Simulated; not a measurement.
Results of r²SCAN+SOC (PAW) for wurtzite MgTe.

Run with plane-wave cutoff 560 eV, 12×12×6 k mesh (along the axes of the cell as run), Fermi–Dirac smearing 0.01 eV, PAW data made under PBE.

A third-order Birch–Murnaghan fit to the energies gives V0 = 33.818 Å³/atom, B0 = 37.3 GPa, B′ = 4.1.

```csv
V (Å³/atom),P (GPa)
32.477,(withheld)
33.154,0.769
33.830,-0.014
34.507,(withheld)
35.184,(withheld)
```

Q: Estimate the withheld pressures from this fit; the answers are the runs' own values.

A: 
- 32.477, P (GPa): 1.637
- 34.507, P (GPa): -0.721
- 35.184, P (GPa): -1.360

The formula P = (3/2) B0 (x^(7/3) − x^(5/3)) [1 + (3/4)(B′ − 4)(x^(2/3) − 1)] with x = V0/V meets the computed pressures within 0.01 GPa when these rounded values are put in.

Shape and atoms are relaxed at each volume.

The result took very roughly 2.1 core-hours.
